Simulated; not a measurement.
A first try at a ranking of conformers of C₄H₅N, SMILES C=CCC#N, using the program's Python interface.

Script `conformers_c4h5n.py`:
```python
import dft as az
from rdkit import Chem
from rdkit.Chem import AllChem

BASIS = "def2-SVP"
XC = "r2scan"
DISPERSION = "d3bj"

rd = Chem.AddHs(Chem.MolFromSmiles("C=CCC#N"))
ids = list(AllChem.EmbedMultipleConfs(rd, numConfs=20, randomSeed=19, pruneRmsThresh=0.4))
field = [energy for _, energy in AllChem.MMFFOptimizeMoleculeConfs(rd)]
distinct = {round(e, 2): i for i, e in zip(ids, field)}
chosen = sorted(distinct.items())[:4]
found = []
for force_field, index in chosen:
    c4h5n = az.Crystal.molecule()
    for atom, xyz in zip(rd.GetAtoms(), rd.GetConformer(index).GetPositions()):
        c4h5n = c4h5n.atom(atom.GetSymbol(), xyz.round(5).tolist())
    calc = (
        c4h5n.calculation()
        .basis(gaussian=BASIS)
        .functional(XC, dispersion=DISPERSION)
    )
    found.append(calc.report["free_energy_ev"])
print("conformer   MMFF (kcal/mol)   this level (kcal/mol)")
for (force_field, index), e in zip(chosen, found):
    print(f"{index:9d} {force_field - chosen[0][0]:17.2f} {23.060548 * (e - min(found)):17.3f}")
```

```console
$ python conformers_c4h5n.py
Traceback (most recent call last):
  File "conformers_c4h5n.py", line 24, in <module>
    found.append(calc.report["free_energy_ev"])
                 ^^^^^^^^^^^
AttributeError: 'Calculation' object has no attribute 'report'
$ echo $?
1
```

Why does it end like this?

The fault: the calculation is never run. The correction:

```diff
--- before
+++ after
@@ -23,3 +23,3 @@
     )
-    found.append(calc.report["free_energy_ev"])
+    found.append(calc.run().report["free_energy_ev"])
 print("conformer   MMFF (kcal/mol)   this level (kcal/mol)")
```

After the fix:

Output of `python conformers_c4h5n.py`:
```text
DeckWarning: the engine holds no damping parameters fitted to this dispersion correction and functional, so the run takes those fitted to r2scan beside the three-body term, which d3bj leaves out (hamiltonian.dispersion, under Limitations)
conformer   MMFF (kcal/mol)   this level (kcal/mol)
        2              0.00             0.796
        1              1.58             0.000
```
(Warnings from the package without file and line.)

Notes:
- The conformers keep their force-field geometries.
- A dispersion term here runs with damping parameters fitted for another variant or functional.
- The whole script took 7.1 s on 1 thread of Arm Neoverse V2, on a shared host, peak memory 0.26 GiB.
